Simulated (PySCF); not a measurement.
PySCF input:

```python
from pyscf import gto, scf, dft

mol = gto.M(
    atom='''
    O     0.00702152    0.00134342    0.11666744
    H    -0.04995842    0.75929218   -0.47415850
    H    -0.00621371   -0.77003954   -0.45918106
    ''',
    basis='def2-tzvpd',
    charge=0,
    spin=2,
    verbose=4,
)

mf = dft.UKS(mol, xc='m062x').density_fit(auxbasis='def2-universal-jkfit')
mf.grids.level = 4
mf.conv_tol = 1e-9
mf.max_cycle = 100
mf.max_memory = 1500
mf.kernel()
if not mf.converged:
    mf = mf.newton()
    mf.kernel(mf.make_rdm1())
for _ in range(2):
    mo, _, stable, _ = mf.stability(return_status=True)
    if stable:
        break
    mf.kernel(mf.make_rdm1(mo, mf.mo_occ))
mf.analyze()
```

Q: Which total energy does the run end on?

A: -76.15574 Eh (M06-2X/def2-TZVPD).
